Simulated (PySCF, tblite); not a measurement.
# C₄H₁₁N: protonation, NMR shifts

Aim: compute the protonation, NMR shifts of C₄H₁₁N (`CC[C@@H](C)N`).

Computed with tblite 0.8.0 and PySCF 2.14.0 and routines of our own; the level stands in each step. Atoms count from 0.

## Step 1: The system as given

16 atoms, charge 0, multiplicity 1; geometry from: start built from the parent or by distance geometry.

## Step 2: Relaxing the molecule with GFN2-xTB

What the job is given:

```
{"job": {"kind": "relax", "xc": "GFN2-xTB", "basis": "xTB"}, "charge": 0, "multiplicity": 1}
C      1.881400    -0.467500    -0.277600
C      0.779000     0.069800     0.647400
C     -0.497400     0.435500    -0.042000
C     -1.197700    -0.734200    -0.735900
N     -1.442600     1.017700     0.944400
H      2.788500    -0.621400     0.267200
H      1.579000    -1.412600    -0.728800
H      2.073800     0.261600    -1.073100
H      1.201100     0.935100     1.186400
H      0.585400    -0.697500     1.447000
H     -0.307800     1.198200    -0.813900
H     -2.161900    -0.462400    -1.159800
H     -0.589700    -1.150500    -1.507600
H     -1.381000    -1.557700    -0.008500
H     -2.296100     1.347800     0.462500
H     -1.029300     1.855900     1.369400
```

Command:

```console
$ OMP_NUM_THREADS=1 python redox_run.py task.json out
```

One launch serves the whole session: the jobs run in the order shown.

The program printed:

```text
step      E/eV     max force
  0    -464.75814    1.838
  1    -464.84949    0.358
  2    -464.85613    0.253
  3    -464.86257    0.263
  4    -464.86820    0.349
  5    -464.87256    0.243
  6    -464.87505    0.110
  7    -464.87663    0.086
  8    -464.87760    0.078
  9    -464.87816    0.062
 10    -464.87855    0.051
 11    -464.87893    0.063
 12    -464.87923    0.056
 13    -464.87940    0.030
 14    -464.87952    0.024
 15    -464.87961    0.028
 16    -464.87968    0.027
 17    -464.87972    0.014
 18    -464.87974    0.012
 19    -464.87975    0.012
 20    -464.87977    0.011
 21    -464.87979    0.013
 22    -464.87982    0.016
 23    -464.87984    0.020
 24    -464.87986    0.016
 25    -464.87988    0.009
```

Along the way:

```
step  energy from step 0 (eV)  largest force (eV/Å)
   0                   0.0000                1.8381
   1                  -0.0913                0.3578
   2                  -0.0980                0.2528
   3                  -0.1044                0.2628
   4                  -0.1101                0.3492
   5                  -0.1144                0.2434
   6                  -0.1169                0.1100
   7                  -0.1185                0.0862
   8                  -0.1195                0.0784
   9                  -0.1200                0.0622
  10                  -0.1204                0.0508
  11                  -0.1208                0.0633
  12                  -0.1211                0.0564
  13                  -0.1213                0.0297
  14                  -0.1214                0.0243
  15                  -0.1215                0.0277
  16                  -0.1215                0.0266
  17                  -0.1216                0.0136
  18                  -0.1216                0.0122
  19                  -0.1216                0.0122
  20                  -0.1216                0.0112
  21                  -0.1216                0.0126
  22                  -0.1217                0.0157
  23                  -0.1217                0.0203
  24                  -0.1217                0.0158
  25                  -0.1217                0.0091
```

Close pairs (by a distance rule), those that changed most:

```
  bond  before (Å)  after (Å)  change (Å)
 C1–C2       1.496      1.533      +0.036
 C1–H9       1.125      1.091      -0.034
C3–H13       1.114      1.086      -0.027
 C2–N4       1.485      1.459      -0.026
N4–H14       1.034      1.014      -0.020
C3–H12       1.067      1.086      +0.019
 C0–H5       1.069      1.088      +0.018
 C0–C1       1.536      1.523      -0.013
```

The end geometry stands in the next job.

## Step 3: Harmonic vibrations with GFN2-xTB

What the job is given:

```
{"job": {"kind": "ir", "xc": "GFN2-xTB", "basis": "xTB"}, "charge": 0, "multiplicity": 1}
C      1.866119    -0.460237    -0.278116
C      0.782689     0.062751     0.655839
C     -0.512103     0.456806    -0.063136
C     -1.191833    -0.742378    -0.717719
N     -1.426294     1.009147     0.930333
H      2.789639    -0.620534     0.273330
H      1.573767    -1.405137    -0.727318
H      2.063531     0.254709    -1.074439
H      1.162651     0.942799     1.181349
H      0.540290    -0.689395     1.407709
H     -0.260634     1.192363    -0.853033
H     -2.145610    -0.443257    -1.147686
H     -0.572989    -1.153133    -1.509636
H     -1.377404    -1.509554     0.028888
H     -2.291836     1.303056     0.490632
H     -1.015179     1.819882     1.380182
```

The program printed:

```text
mode    cm-1     km/mol
  1      72.1      0.38
  2     184.3      0.84
  3     228.2      7.91
  4     258.3     41.02
  5     268.2      0.71
  6     381.6      0.05
  7     420.5      1.25
  8     477.1     10.70
  9     808.8      4.46
 10     856.1      4.57
 11     917.0     98.69
 12     974.1      8.02
 13     985.4     22.10
 14    1012.5      8.78
 15    1063.1      5.61
 16    1100.7      1.30
 17    1154.1     43.49
 18    1184.9     10.46
 19    1223.8      2.67
 20    1251.6      7.44
 21    1309.4     18.69
 22    1351.9     15.61
 23    1364.5     13.68
 24    1404.6      9.34
 25    1414.3      1.08
 26    1487.7      1.10
 27    1491.1      1.06
 28    1500.3      1.72
 29    1504.7      2.96
 30    1514.2      1.90
 31    1566.7     27.66
 32    2760.9    133.41
 33    2962.2     50.24
 34    2996.3     22.90
 35    3026.5     36.75
 36    3027.9     61.41
 37    3035.7     44.62
 38    3048.3      6.08
 39    3049.7     38.52
 40    3054.3     52.04
 41    3389.2     15.82
 42    3418.9     14.77
ZPE 385.806  H(298)-E 406.710  G(298)-E 307.546 kJ/mol  S 332.60 J/(mol K)
```

Which atoms move in the most intense modes:

```
cm⁻¹  km/mol                                  atoms
 258    41.0                     H15 44 %, H14 35 %
 917    98.7  H15 24 %, N4 20 %, H14 19 %, H12 13 %
1154    43.5                       C2 36 %, N4 15 %
2761   133.4                               H10 94 %
2962    50.2                                H8 88 %
3028    61.4                                H7 82 %
3036    44.6                                H5 80 %
3054    52.0                      H12 71 %, H6 21 %
```

## Step 4: Optimising the geometry at PBE0-D3(BJ)/def2-SVP

The job, as its differences from that of step 3:

```diff
@@ -1,2 +1,2 @@
-{"job": {"kind": "ir", "xc": "GFN2-xTB", "basis": "xTB"}, "charge": 0, "multiplicity": 1}
+{"job": {"xc": "PBE0", "basis": "def2-SVP", "d3": "d3bj", "grid": 1, "kind": "geom"}, "charge": 0, "multiplicity": 1}
 C      1.866119    -0.460237    -0.278116
```

The program printed:

```text
step   0  E = -213.39425364  max force = 0.016400
step   1  E = -213.39562214  max force = 0.002840
step   2  E = -213.39564082  max force = 0.000142
step   3  E = -213.39563730  max force = 0.000159
step   4  E = -213.39563965  max force = 0.000077
optimisation converged
```

It took 26 s on 1 thread of Arm Neoverse V1, shared host; peak memory 0.5 GiB.

Step by step:

```
step  energy from step 0 (eV)  largest force component (eV/Å)
   0                   0.0000                          0.8433
   1                  -0.0372                          0.1460
   2                  -0.0377                          0.0073
   3                  -0.0377                          0.0082
   4                  -0.0377                          0.0040
```

Distances of close pairs at the start and the end, largest changes first:

```
  bond  before (Å)  after (Å)  change (Å)
C3–H13       1.086      1.101      +0.015
 C0–H6       1.086      1.101      +0.014
 C0–H7       1.088      1.102      +0.014
C3–H11       1.088      1.102      +0.014
C3–H12       1.086      1.100      +0.014
 C0–H5       1.088      1.100      +0.013
 C1–H9       1.091      1.104      +0.013
 C1–H8       1.093      1.105      +0.012
```

The end geometry stands in the next job.

```
                         at the end point                value
  point group (found at 0.08 Å tolerance)                   C1
rotational constants (GHz, main isotopes)  7.619, 3.454, 2.625
                        dipole moment (D)                 1.23
```

## Step 5: Harmonic vibrations (C4H11N): PBE0-D3(BJ)/def2-SVP

What the job is given:

```
{"job": {"xc": "PBE0", "basis": "def2-SVP", "d3": "d3bj", "grid": 2, "kind": "hessian"}, "charge": 0, "multiplicity": 1}
C      1.872296    -0.452090    -0.279118
C      0.784487     0.066679     0.646300
C     -0.523001     0.448827    -0.045741
C     -1.196201    -0.736192    -0.720734
N     -1.430335     0.991323     0.952896
H      2.809359    -0.627840     0.270150
H      1.589908    -1.404470    -0.753347
H      2.091798     0.266658    -1.085598
H      1.159265     0.958479     1.180413
H      0.549296    -0.675216     1.428649
H     -0.266629     1.186203    -0.841651
H     -2.151008    -0.433593    -1.180149
H     -0.570502    -1.163418    -1.517551
H     -1.413836    -1.521084     0.020641
H     -2.297528     1.296641     0.515273
H     -1.023194     1.816838     1.389001
```

The program printed:

```text
coarse grid: 12232 points
cycle   1  E = -213.3180885462  dE =  2.191e-01  |g| = 4.338e-01  |ddm| = 3.714e+00
cycle   2  E = -213.3055277419  dE =  1.256e-02  |g| = 5.029e-01  |ddm| = 1.024e+00
cycle   3  E = -213.3677181189  dE = -6.219e-02  |g| = 2.905e-02  |ddm| = 5.528e-01
cycle   4  E = -213.3678372254  dE = -1.191e-04  |g| = 1.734e-02  |ddm| = 4.523e-02
cycle   5  E = -213.3679051600  dE = -6.793e-05  |g| = 3.339e-03  |ddm| = 2.061e-02
cycle   6  E = -213.3679077064  dE = -2.546e-06  |g| = 5.748e-04  |ddm| = 3.921e-03
final grid: 114920 points
cycle   7  E = -213.3956315836  dE = -2.845e-05  |g| = 8.575e-03  |ddm| = 2.838e-02
cycle   8  E = -213.3956243912  dE =  7.192e-06  |g| = 1.016e-02  |ddm| = 1.966e-02
cycle   9  E = -213.3956509579  dE = -2.657e-05  |g| = 3.634e-04  |ddm| = 1.064e-02
cycle  10  E = -213.3956509844  dE = -2.646e-08  |g| = 1.475e-04  |ddm| = 5.506e-04
cycle  11  E = -213.3956509894  dE = -5.053e-09  |g| = 3.188e-05  |ddm| = 1.737e-04
cycle  12  E = -213.3956509896  dE = -2.317e-10  |g| = 8.828e-06  |ddm| = 5.324e-05
cycle  13  E = -213.3956509897  dE = -2.052e-11  |g| = 2.007e-06  |ddm| = 1.033e-05
converged SCF energy = -213.3956509897

mode    cm-1
  1     105.4
  2     221.7
  3     258.2
  4     261.9
  5     294.5
  6     395.3
  7     433.0
  8     496.4
  9     779.8
 10     819.5
 11     852.6
 12     949.3
 13     968.0
 14    1017.1
 15    1070.5
 16    1088.6
 17    1163.6
 18    1197.9
 19    1260.8
 20    1276.8
 21    1328.7
 22    1368.6
 23    1392.2
 24    1408.3
 25    1425.9
 26    1456.5
 27    1465.0
 28    1469.1
 29    1475.9
 30    1481.3
 31    1632.8
 32    2926.4
 33    3043.5
 34    3051.8
 35    3053.8
 36    3097.9
 37    3140.8
 38    3142.8
 39    3151.6
 40    3164.3
 41    3532.4
 42    3617.0
ZPE 393.198  H(298)-E 413.543  G(298)-E 315.681 kJ/mol  S 328.23 J/(mol K)
```

It took 5.1 min on 1 thread of Arm Neoverse V1, shared host; peak memory 1.8 GiB.

Zero-point energy 393.20 kJ/mol (xTB gave 385.81).

## Step 6: Single point (C4H11N): wB97X-D3(BJ)/def2-TZVP

Geometry: PBE0-D3(BJ)/def2-SVP.

The job, as its differences from that of step 5:

```diff
@@ -1,2 +1,2 @@
-{"job": {"xc": "PBE0", "basis": "def2-SVP", "d3": "d3bj", "grid": 2, "kind": "hessian"}, "charge": 0, "multiplicity": 1}
+{"job": {"kind": "sp", "xc": "wB97X", "basis": "def2-TZVP", "d3": "d3bj", "grid": 2}, "charge": 0, "multiplicity": 1}
 C      1.872296    -0.452090    -0.279118
```

The program printed:

```text
coarse grid: 12232 points
cycle   1  E = -213.9887764979  dE =  4.708e-01  |g| = 3.338e-01  |ddm| = 2.573e+00
cycle   2  E = -214.0065633958  dE = -1.779e-02  |g| = 2.400e-01  |ddm| = 4.542e-01
cycle   3  E = -214.0175017152  dE = -1.094e-02  |g| = 3.944e-02  |ddm| = 1.631e-01
cycle   4  E = -214.0178525162  dE = -3.508e-04  |g| = 1.269e-02  |ddm| = 4.717e-02
cycle   5  E = -214.0178890025  dE = -3.649e-05  |g| = 3.567e-03  |ddm| = 1.291e-02
cycle   6  E = -214.0178924002  dE = -3.398e-06  |g| = 5.246e-04  |ddm| = 5.292e-03
final grid: 114920 points
cycle   7  E = -214.0004404515  dE = -5.527e-05  |g| = 3.230e-03  |ddm| = 3.754e-02
cycle   8  E = -214.0004420710  dE = -1.620e-06  |g| = 2.156e-03  |ddm| = 6.018e-03
cycle   9  E = -214.0004431199  dE = -1.049e-06  |g| = 2.726e-04  |ddm| = 1.494e-03
cycle  10  E = -214.0004431469  dE = -2.697e-08  |g| = 9.413e-05  |ddm| = 7.440e-04
cycle  11  E = -214.0004431493  dE = -2.403e-09  |g| = 3.155e-05  |ddm| = 1.226e-04
converged SCF energy = -214.0004431493
```

Wall time 11 s (1 thread of Arm Neoverse V1, shared host); peak memory 0.76 GiB.

## Step 7: Geometry optimisation with GFN2-xTB

This step treats C4H12N+, `CC[C@@H](C)[NH3+]`.

What the job is given:

```
{"job": {"kind": "relax", "xc": "GFN2-xTB", "basis": "xTB"}, "charge": 1, "multiplicity": 1}
C      1.888500    -0.458200    -0.284400
C      0.773800     0.075300     0.623300
C     -0.505600     0.441200    -0.042600
C     -1.198700    -0.721600    -0.741300
N     -1.433600     0.987500     0.964200
H      2.798400    -0.629600     0.261400
H      1.590300    -1.398600    -0.764400
H      2.103200     0.275700    -1.080600
H      1.168300     0.951600     1.179200
H      0.539900    -0.677900     1.434000
H     -0.273500     1.182200    -0.848500
H     -2.159500    -0.440300    -1.180300
H     -0.581700    -1.161100    -1.501000
H     -1.406400    -1.523000     0.011800
H     -2.305000     1.313600     0.515800
H     -1.029600     1.818700     1.410000
H     -1.718500     0.055200     0.624400
```

The program printed:

```text
step      E/eV     max force
  0    -465.05136    4.086
  1    -465.50136    2.959
  2    -465.94533    2.697
  3    -466.44727    2.730
  4    -466.70846    2.384
  5    -467.10743    0.970
  6    -467.16687    0.927
  7    -467.24038    0.702
  8    -467.28225    0.561
  9    -467.30959    0.463
 10    -467.32762    0.315
 11    -467.33801    0.275
 12    -467.34872    0.266
 13    -467.35698    0.243
 14    -467.36272    0.228
 15    -467.36731    0.222
 16    -467.37205    0.242
 17    -467.37614    0.187
 18    -467.37864    0.132
 19    -467.37998    0.099
 20    -467.38101    0.092
 21    -467.38197    0.088
 22    -467.38277    0.066
 23    -467.38342    0.058
 24    -467.38397    0.057
 25    -467.38445    0.064
 26    -467.38487    0.063
 27    -467.38528    0.057
 28    -467.38580    0.072
 29    -467.38647    0.089
 30    -467.38729    0.080
 31    -467.38817    0.064
 32    -467.38903    0.061
 33    -467.38977    0.073
 34    -467.39029    0.064
 35    -467.39064    0.046
 36    -467.39098    0.051
 37    -467.39142    0.062
 38    -467.39195    0.071
 39    -467.39250    0.065
 40    -467.39303    0.067
 41    -467.39361    0.069
 42    -467.39428    0.079
 43    -467.39482    0.062
 44    -467.39512    0.057
 45    -467.39530    0.029
 46    -467.39549    0.040
 47    -467.39566    0.048
 48    -467.39582    0.040
 49    -467.39592    0.021
 50    -467.39599    0.017
 51    -467.39606    0.032
 52    -467.39615    0.034
 53    -467.39623    0.021
 54    -467.39631    0.022
 55    -467.39641    0.029
 56    -467.39653    0.044
 57    -467.39665    0.042
 58    -467.39678    0.025
 59    -467.39688    0.025
 60    -467.39696    0.024
 61    -467.39702    0.024
 62    -467.39709    0.018
 63    -467.39716    0.018
 64    -467.39721    0.016
 65    -467.39726    0.020
 66    -467.39730    0.015
 67    -467.39735    0.017
 68    -467.39739    0.017
 69    -467.39743    0.016
 70    -467.39747    0.016
 71    -467.39752    0.015
 72    -467.39756    0.014
 73    -467.39760    0.012
 74    -467.39762    0.011
 75    -467.39763    0.009
```

Step by step: (not every step is listed)

```
step  energy from step 0 (eV)  largest force (eV/Å)
   0                   0.0000                4.0861
   1                  -0.4500                2.9588
   2                  -0.8940                2.6970
   3                  -1.3959                2.7300
   4                  -1.6571                2.3842
   5                  -2.0561                0.9698
   6                  -2.1155                0.9266
   7                  -2.1890                0.7020
   8                  -2.2309                0.5609
  14                  -2.3114                0.2284
  20                  -2.3297                0.0921
  26                  -2.3335                0.0626
  32                  -2.3377                0.0612
  38                  -2.3406                0.0707
  44                  -2.3438                0.0573
  50                  -2.3446                0.0173
  56                  -2.3452                0.0436
  62                  -2.3457                0.0177
  68                  -2.3460                0.0168
  70                  -2.3461                0.0156
  71                  -2.3462                0.0150
  72                  -2.3462                0.0142
  73                  -2.3462                0.0124
  74                  -2.3463                0.0114
  75                  -2.3463                0.0093
```

Close pairs (by a distance rule), those that changed most:

```
  bond  before (Å)  after (Å)  change (Å)
 C2–N4       1.474      1.515      +0.041
 C1–H9       1.131      1.092      -0.039
 C1–C2       1.488      1.527      +0.039
C3–H13       1.119      1.087      -0.032
C2–H10       1.119      1.094      -0.026
 C1–H8       1.110      1.093      -0.018
 C0–H7       1.104      1.087      -0.017
C3–H12       1.073      1.085      +0.012
```

The final coordinates are the input of the step that follows.

## Step 8: Infrared spectrum with GFN2-xTB

What the job is given:

```
{"job": {"kind": "ir", "xc": "GFN2-xTB", "basis": "xTB"}, "charge": 1, "multiplicity": 1}
C      1.884547    -0.446814    -0.290217
C      0.764719     0.020036     0.635702
C     -0.494229     0.409739    -0.135100
C     -1.174621    -0.755335    -0.826414
N     -1.482292     1.005864     0.846334
H      2.788440    -0.612317     0.287849
H      1.626374    -1.379923    -0.780614
H      2.098833     0.301756    -1.048039
H      1.121943     0.885067     1.199538
H      0.532366    -0.778751     1.342628
H     -0.255616     1.191004    -0.862186
H     -2.102103    -0.446555    -1.302879
H     -0.527346    -1.147139    -1.604364
H     -1.383528    -1.561444    -0.127118
H     -2.341842     1.300150     0.365506
H     -1.075896     1.813520     1.335305
H     -1.729248     0.291939     1.545080
```

The program printed:

```text
mode    cm-1     km/mol
  1      78.8      2.71
  2     181.8      0.59
  3     205.6      0.04
  4     244.8      4.53
  5     260.7      2.42
  6     357.2     12.97
  7     407.0      2.41
  8     454.5      8.46
  9     810.9     10.38
 10     837.1      6.74
 11     888.4      8.57
 12     901.6     39.89
 13     930.0     26.69
 14     994.4     16.46
 15    1017.1     22.61
 16    1074.1     15.35
 17    1107.5     22.23
 18    1174.8     13.79
 19    1191.5      6.17
 20    1252.2      0.67
 21    1268.9     17.75
 22    1316.4      3.40
 23    1330.0     12.50
 24    1362.6    228.43
 25    1417.7     43.34
 26    1422.4      9.58
 27    1428.5     67.28
 28    1435.1     53.08
 29    1465.7      7.85
 30    1479.4      9.40
 31    1482.0     27.48
 32    1487.1     12.92
 33    1498.2      4.17
 34    2974.1      6.90
 35    2979.7     20.10
 36    2994.1     21.27
 37    3049.0     12.20
 38    3053.2      6.35
 39    3056.2     25.37
 40    3067.6     14.23
 41    3073.1      7.93
 42    3087.7      0.70
 43    3231.4     62.70
 44    3245.6     69.12
 45    3249.7     26.61
ZPE 417.649  H(298)-E 439.037  G(298)-E 338.794 kJ/mol  S 336.21 J/(mol K)
```

Which atoms move in the most intense modes:

```
cm⁻¹  km/mol                                  atoms
 902    39.9            H15 39 %, N4 16 %, H14 12 %
1363   228.4  H15 27 %, H16 27 %, H14 27 %, N4 14 %
1418    43.3  H12 25 %, H11 21 %, H13 19 %, C3 15 %
1428    67.3           H15 44 %, H14 35 %, H16 11 %
1435    53.1           H16 46 %, H14 21 %, H15 16 %
1482    27.5  H12 36 %, H11 17 %, H13 15 %, H5 13 %
3231    62.7                               H16 86 %
3246    69.1                     H14 52 %, H15 39 %
```

## Step 9: Relaxing the molecule at PBE0-D3(BJ)/def2-SVP

This step treats C4H12N+, `CC[C@@H](C)[NH3+]`.

The job, as its differences from that of step 8:

```diff
@@ -1,2 +1,2 @@
-{"job": {"kind": "ir", "xc": "GFN2-xTB", "basis": "xTB"}, "charge": 1, "multiplicity": 1}
+{"job": {"xc": "PBE0", "basis": "def2-SVP", "d3": "d3bj", "grid": 1, "kind": "geom"}, "charge": 1, "multiplicity": 1}
 C      1.884547    -0.446814    -0.290217
```

The program printed:

```text
step   0  E = -213.76690112  max force = 0.013909
step   1  E = -213.76848968  max force = 0.003695
step   2  E = -213.76851572  max force = 0.000152
step   3  E = -213.76847753  max force = 0.002167
step   4  E = -213.76851225  max force = 0.001139
step   5  E = -213.76851292  max force = 0.000271
step   6  E = -213.76850791  max force = 0.000210
step   7  E = -213.76851069  max force = 0.000106
optimisation converged
```

Wall time 45 s (1 thread of Arm Neoverse V1, shared host); peak memory 0.57 GiB.

The steps of the relaxation: (the energy doesn't fall at every step)

```
step  energy from step 0 (eV)  largest force component (eV/Å)
   0                   0.0000                          0.7152
   1                  -0.0432                          0.1900
   2                  -0.0439                          0.0078
   3                  -0.0429                          0.1114
   4                  -0.0438                          0.0586
   5                  -0.0439                          0.0139
   6                  -0.0437                          0.0108
   7                  -0.0438                          0.0055
```

Distances of close pairs at the start and the end, largest changes first:

```
  bond  before (Å)  after (Å)  change (Å)
C3–H13       1.087      1.102      +0.015
 C0–H7       1.087      1.101      +0.014
 C0–H6       1.085      1.099      +0.014
 C1–H9       1.092      1.105      +0.014
C3–H11       1.087      1.101      +0.013
 C0–H5       1.086      1.098      +0.013
C3–H12       1.085      1.098      +0.013
 C1–H8       1.093      1.105      +0.012
```

The final coordinates are the input of the step that follows.

```
                         at the end point                value
  point group (found at 0.08 Å tolerance)                   C1
rotational constants (GHz, main isotopes)  7.262, 3.319, 2.531
```

[end of part 1 of 2]
